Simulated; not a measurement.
## Nudged elastic band run: BFH$_{6}$Si

Input:

```yaml
crystal:
  periodic: [false, false, false]
  atoms:
    - { symbol: B, position_ang: [-0.040533, 0.900131, -0.151044] }
    - { symbol: F, position_ang: [0.031085, 1.653455, 0.934385] }
    - { symbol: H, position_ang: [0.984737, 0.568533, -0.66971] }
    - { symbol: H, position_ang: [-1.126077, 0.608226, -0.559343] }
    - { symbol: Si, position_ang: [0.127491, -2.94703, 1.179749] }
    - { symbol: H, position_ang: [-0.639945, -3.290601, -0.045191] }
    - { symbol: H, position_ang: [1.551955, -3.329146, 1.001415] }
    - { symbol: H, position_ang: [-0.443588, -3.666934, 2.347393] }
    - { symbol: H, position_ang: [0.039176, -1.481033, 1.419744] }
basis:
  gaussian: { orbitals: "6-31G*" }
hamiltonian:
  xc: b3lyp
neb:
  order_check: false
  images: 5
  f_tol: 0.03
  max_iterations: 60
  final_atoms:
    - { symbol: B, position_ang: [-0.05282273, -0.510882, -0.1167692] }
    - { symbol: F, position_ang: [0.47691847, 0.41416183, 1.62817539] }
    - { symbol: H, position_ang: [0.78822601, -0.00133331, -0.79259855] }
    - { symbol: H, position_ang: [-1.14488509, -0.01402111, -0.14236536] }
    - { symbol: Si, position_ang: [0.15909369, -2.40814104, 0.55111405] }
    - { symbol: H, position_ang: [-0.35945764, -3.38449863, -0.45475716] }
    - { symbol: H, position_ang: [1.5667276, -2.79143887, 0.86068168] }
    - { symbol: H, position_ang: [-0.6231835, -2.63952379, 1.80846087] }
    - { symbol: H, position_ang: [-0.32631581, 0.35127792, 2.11545629] }
  initial_path:
    images:
      - { positions_ang: [[-0.040533, 0.900131, -0.151044], [0.031085, 1.653455, 0.934385], [0.984737, 0.568533, -0.66971], [-1.126077, 0.608226, -0.559343], [0.127491, -2.94703, 1.179749], [-0.639945, -3.290601, -0.045191], [1.551955, -3.329146, 1.001415], [-0.443588, -3.666934, 2.347393], [0.039176, -1.481033, 1.419744]] }
      - { positions_ang: [[-0.02789778, 0.60105984, -0.09864639], [0.02161099, 1.10055465, 1.18163017], [0.99848549, 0.38116827, -0.64384086], [-1.09572028, 0.40722178, -0.56808852], [0.11661236, -2.67587634, 1.02146865], [-0.65908765, -3.1853588, -0.09259738], [1.52890335, -3.08167126, 0.89924194], [-0.44149175, -3.18715957, 2.25198101], [0.04288627, -1.34433758, 1.50624937]] }
      - { positions_ang: [[-0.01526255, 0.30198867, -0.04624878], [0.01213698, 0.5476543, 1.42887534], [1.01223398, 0.19380355, -0.61797171], [-1.06536357, 0.20621757, -0.57683404], [0.10573373, -2.40472268, 0.86318831], [-0.67823029, -3.08011659, -0.14000375], [1.5058517, -2.83419651, 0.79706888], [-0.43939551, -2.70738514, 2.15656903], [0.04659655, -1.20764216, 1.59275473]] }
      - { positions_ang: [[-0.00262733, 0.00291751, 0.00614884], [0.00266297, -0.00524605, 1.6761205], [1.02598246, 0.00643882, -0.59210257], [-1.03500685, 0.00521335, -0.58557956], [0.09485509, -2.13356903, 0.70490796], [-0.69737294, -2.97487439, -0.18741013], [1.48280004, -2.58672177, 0.69489583], [-0.43729926, -2.22761071, 2.06115704], [0.05030682, -1.07094674, 1.6792601]] }
      - { positions_ang: [[-0.01935913, -0.16834899, -0.03482384], [0.16074813, 0.13455657, 1.6601388], [0.94673031, 0.00384811, -0.65893457], [-1.07163293, -0.00119813, -0.4378415], [0.11626796, -2.22509303, 0.65364332], [-0.58473451, -3.1114158, -0.27652581], [1.51077589, -2.6549608, 0.75015778], [-0.49926067, -2.36491507, 1.97692498], [-0.07523406, -0.59687185, 1.82465883]] }
      - { positions_ang: [[-0.03609093, -0.3396155, -0.07579652], [0.3188333, 0.2743592, 1.6441571], [0.86747816, 0.0012574, -0.72576656], [-1.10825901, -0.00760962, -0.29010343], [0.13768083, -2.31661704, 0.60237869], [-0.47209607, -3.24795721, -0.36564148], [1.53875175, -2.72319984, 0.80541973], [-0.56122209, -2.50221943, 1.89269292], [-0.20077493, -0.12279697, 1.97005756]] }
      - { positions_ang: [[-0.05282273, -0.510882, -0.1167692], [0.47691847, 0.41416183, 1.62817539], [0.78822601, -0.00133331, -0.79259855], [-1.14488509, -0.01402111, -0.14236536], [0.15909369, -2.40814104, 0.55111405], [-0.35945764, -3.38449863, -0.45475716], [1.5667276, -2.79143887, 0.86068168], [-0.6231835, -2.63952379, 1.80846087], [-0.32631581, 0.35127792, 2.11545629]] }
```

Launched with:

```bash
$ dft run input.yaml --threads 1 --pin off --max-ram 2048MiB --backend cpu --events-out ev --progress --plain --runs-dir out
```

Output, in part (warnings, iteration lines, the closing report on the highest movable image, with atoms numbered from 0):

```
NEB end point (image 0): max|allowed force component| = 1.282e-2 eV/Å (the criterion of neb.relax_end_points is 1.000e-2)
NEB end point (image 6): max|allowed force component| = 1.371e-2 eV/Å (the criterion of neb.relax_end_points is 1.000e-2)
NEB iter   1: max|band force component| = 1.756e1 eV/Å  barrier→ = 5.1973 eV  barrier← = 3.2852 eV  Δτ_max = 0.2000 Å  (155 SCF iters)
NEB iter   2: max|band force component| = 2.779e0 eV/Å  barrier→ = 3.6008 eV  barrier← = 1.6886 eV  Δτ_max = 0.2000 Å  (134 SCF iters)
NEB iter   3: max|band force component| = 2.147e0 eV/Å  barrier→ = 3.0395 eV  barrier← = 1.1273 eV  Δτ_max = 0.2000 Å  (124 SCF iters)
NEB iter   4: max|band force component| = 2.769e0 eV/Å  barrier→ = 2.5297 eV  barrier← = 0.6175 eV  Δτ_max = 0.1000 Å  (125 SCF iters)
NEB iter   5: max|band force component| = 2.976e0 eV/Å  barrier→ = 2.2416 eV  barrier← = 0.3294 eV  Δτ_max = 0.0498 Å  (116 SCF iters)
NEB iter   6: max|band force component| = 1.970e0 eV/Å  barrier→ = 2.1259 eV  barrier← = 0.2137 eV  Δτ_max = 0.1020 Å  (116 SCF iters)
NEB iter   7: max|band force component| = 9.250e-1 eV/Å  barrier→ = 2.0477 eV  barrier← = 0.1355 eV  Δτ_max = 0.1974 Å  (120 SCF iters)
NEB iter   8: max|band force component| = 8.507e-1 eV/Å  barrier→ = 1.9990 eV  barrier← = 0.0868 eV  Δτ_max = 0.1978 Å  (117 SCF iters)
NEB iter   9: max|band force component| = 1.124e0 eV/Å  barrier→ = 1.9557 eV  barrier← = 0.0435 eV  Δτ_max = 0.1006 Å  (123 SCF iters)
NEB iter  10: max|band force component| = 1.502e0 eV/Å  barrier→ = 1.9385 eV  barrier← = 0.0263 eV  Δτ_max = 0.0500 Å  (119 SCF iters)
NEB iter  11: max|band force component| = 2.001e0 eV/Å  barrier→ = 1.9667 eV  barrier← = 0.0546 eV  CI = image 3  Δτ_max = 0.1001 Å  (115 SCF iters)
NEB iter  12: max|band force component| = 1.401e0 eV/Å  barrier→ = 2.1610 eV  barrier← = 0.2488 eV  CI = image 3  Δτ_max = 0.2000 Å  (120 SCF iters)
NEB iter  13: max|band force component| = 1.332e0 eV/Å  barrier→ = 2.5056 eV  barrier← = 0.5934 eV  CI = image 3  Δτ_max = 0.2000 Å  (125 SCF iters)
NEB iter  14: max|band force component| = 7.989e-1 eV/Å  barrier→ = 2.5394 eV  barrier← = 0.6272 eV  CI = image 3  Δτ_max = 0.1921 Å  (119 SCF iters)
NEB iter  15: max|band force component| = 6.782e-1 eV/Å  barrier→ = 2.5034 eV  barrier← = 0.5913 eV  CI = image 3  Δτ_max = 0.1737 Å  (123 SCF iters)
NEB iter  16: max|band force component| = 1.056e0 eV/Å  barrier→ = 2.4939 eV  barrier← = 0.5817 eV  CI = image 3  Δτ_max = 0.0840 Å  (118 SCF iters)
NEB iter  17: max|band force component| = 1.270e-1 eV/Å  barrier→ = 2.4900 eV  barrier← = 0.5778 eV  CI = image 3  Δτ_max = 0.0825 Å  (120 SCF iters)
NEB iter  18: max|band force component| = 1.075e-1 eV/Å  barrier→ = 2.4870 eV  barrier← = 0.5748 eV  CI = image 3  Δτ_max = 0.0901 Å  (113 SCF iters)
NEB iter  19: max|band force component| = 1.365e-1 eV/Å  barrier→ = 2.4832 eV  barrier← = 0.5710 eV  CI = image 3  Δτ_max = 0.0451 Å  (115 SCF iters)
NEB iter  20: max|band force component| = 7.488e-2 eV/Å  barrier→ = 2.4790 eV  barrier← = 0.5668 eV  CI = image 3  Δτ_max = 0.0900 Å  (111 SCF iters)
NEB iter  21: max|band force component| = 4.808e-2 eV/Å  barrier→ = 2.4733 eV  barrier← = 0.5611 eV  CI = image 3  Δτ_max = 0.0848 Å  (110 SCF iters)
NEB iter  22: max|band force component| = 1.013e-1 eV/Å  barrier→ = 2.4668 eV  barrier← = 0.5546 eV  CI = image 3  Δτ_max = 0.0428 Å  (108 SCF iters)
NEB iter  23: max|band force component| = 4.911e-1 eV/Å  barrier→ = 2.4625 eV  barrier← = 0.5503 eV  CI = image 3  Δτ_max = 0.0212 Å  (110 SCF iters)
NEB iter  24: max|band force component| = 2.637e-1 eV/Å  barrier→ = 2.4605 eV  barrier← = 0.5483 eV  CI = image 3  Δτ_max = 0.0427 Å  (111 SCF iters)
NEB iter  25: max|band force component| = 1.298e-1 eV/Å  barrier→ = 2.4566 eV  barrier← = 0.5444 eV  CI = image 3  Δτ_max = 0.0424 Å  (114 SCF iters)
NEB iter  26: max|band force component| = 1.049e-1 eV/Å  barrier→ = 2.4530 eV  barrier← = 0.5408 eV  CI = image 3  Δτ_max = 0.0426 Å  (115 SCF iters)
NEB iter  27: max|band force component| = 6.446e-2 eV/Å  barrier→ = 2.4499 eV  barrier← = 0.5377 eV  CI = image 3  Δτ_max = 0.0424 Å  (113 SCF iters)
NEB iter  28: max|band force component| = 7.662e-2 eV/Å  barrier→ = 2.4473 eV  barrier← = 0.5351 eV  CI = image 3  Δτ_max = 0.0212 Å  (113 SCF iters)
NEB iter  29: max|band force component| = 8.469e-2 eV/Å  barrier→ = 2.4463 eV  barrier← = 0.5341 eV  CI = image 3  Δτ_max = 0.0426 Å  (114 SCF iters)
NEB iter  30: max|band force component| = 3.310e-1 eV/Å  barrier→ = 2.4447 eV  barrier← = 0.5325 eV  CI = image 3  Δτ_max = 0.0212 Å  (112 SCF iters)
NEB iter  31: max|band force component| = 1.146e-1 eV/Å  barrier→ = 2.4443 eV  barrier← = 0.5321 eV  CI = image 3  Δτ_max = 0.0425 Å  (110 SCF iters)
NEB iter  32: max|band force component| = 2.109e-1 eV/Å  barrier→ = 2.4441 eV  barrier← = 0.5319 eV  CI = image 3  Δτ_max = 0.0212 Å  (113 SCF iters)
NEB iter  33: max|band force component| = 8.885e-2 eV/Å  barrier→ = 2.4441 eV  barrier← = 0.5319 eV  CI = image 3  Δτ_max = 0.0425 Å  (108 SCF iters)
NEB iter  34: max|band force component| = 3.587e-1 eV/Å  barrier→ = 2.4440 eV  barrier← = 0.5318 eV  CI = image 3  Δτ_max = 0.0212 Å  (107 SCF iters)
NEB iter  35: max|band force component| = 4.527e-2 eV/Å  barrier→ = 2.4440 eV  barrier← = 0.5318 eV  CI = image 3  Δτ_max = 0.0424 Å  (106 SCF iters)
NEB iter  36: max|band force component| = 3.692e-2 eV/Å  barrier→ = 2.4440 eV  barrier← = 0.5318 eV  CI = image 3  Δτ_max = 0.0424 Å  (101 SCF iters)
NEB iter  37: max|band force component| = 4.668e-2 eV/Å  barrier→ = 2.4440 eV  barrier← = 0.5318 eV  CI = image 3  Δτ_max = 0.0212 Å  (105 SCF iters)
NEB iter  38: max|band force component| = 6.680e-2 eV/Å  barrier→ = 2.4440 eV  barrier← = 0.5318 eV  CI = image 3  Δτ_max = 0.0106 Å  (100 SCF iters)
NEB iter  39: max|band force component| = 1.396e-1 eV/Å  barrier→ = 2.4440 eV  barrier← = 0.5318 eV  CI = image 3  Δτ_max = 0.0053 Å  (97 SCF iters)
NEB iter  40: max|band force component| = 3.994e-2 eV/Å  barrier→ = 2.4440 eV  barrier← = 0.5318 eV  CI = image 3  Δτ_max = 0.0106 Å  (89 SCF iters)
NEB iter  41: max|band force component| = 1.585e-2 eV/Å  barrier→ = 2.4440 eV  barrier← = 0.5318 eV  CI = image 3  Δτ_max = 0.0000 Å  (204 SCF iters)
Total energy: -11366.77378700 eV, -417.7212319963 hartree
Atom 0 at    -0.122248    -0.266776     0.112064 Å, force     0.000135    -0.000016    -0.000160 eV/Å
Atom 1 at     0.282071     0.631159     1.467792 Å, force     0.000006     0.000089    -0.000004 eV/Å
Atom 2 at     0.703202    -0.067075    -0.722177 Å, force    -0.000183    -0.000065     0.000177 eV/Å
Atom 3 at    -1.283245    -0.111425    -0.100357 Å, force    -0.000052     0.000042    -0.000031 eV/Å
Atom 4 at     0.133285    -2.288022     0.783992 Å, force     0.000067    -0.000025    -0.000054 eV/Å
Atom 5 at    -0.265330    -2.861848    -0.529807 Å, force     0.000007     0.000013    -0.000010 eV/Å
Atom 6 at     1.511608    -2.747246     1.109217 Å, force     0.000012    -0.000021     0.000016 eV/Å
Atom 7 at    -0.793552    -2.798836     1.831123 Å, force    -0.000018     0.000058    -0.000003 eV/Å
Atom 8 at     0.318511    -0.474330     1.505551 Å, force     0.000027    -0.000075     0.000068 eV/Å
Dipole moment:     0.041893    -0.164307     0.122162 e Å
```

It converged. Neighbouring images differ by up to 2.2 eV, so the band resolves the path poorly. A vibrational analysis at the climbing image gives one clearly imaginary mode, 1020i cm⁻¹: a first-order saddle point. The orbitals stay closed-shell, which can raise the energy where a bond breaks towards radicals; this wasn't checked here.

Final band (atoms are numbered from 1 in the order of the input):

| image | path coordinate (Å) | energy (eV) | B1–F2 (Å) | Si5–H9 (Å) | B1–Si5 (Å) |
| --- | --- | --- | --- | --- | --- |
| 0 | 0.00 | 0.00 | 1.32 | 1.49 | 4.07 |
| 1 | 1.09 | 0.01 | 1.32 | 1.49 | 3.58 |
| 2 | 2.18 | 0.26 | 1.34 | 1.49 | 2.86 |
| 3 | 3.26 | 2.44 | 1.68 | 1.96 | 2.15 |
| 4 | 3.89 | 2.11 | 1.88 | 2.49 | 2.04 |
| 5 | 4.52 | 1.95 | 1.99 | 2.89 | 2.03 |
| 6 | 5.15 | 1.91 | 2.04 | 3.21 | 2.02 |

Time of the run: 3.5 min on 1 thread of Intel(R) Xeon(R) 6975P-C (Granite Rapids), with other jobs on the host, peak memory 0.14 GiB.
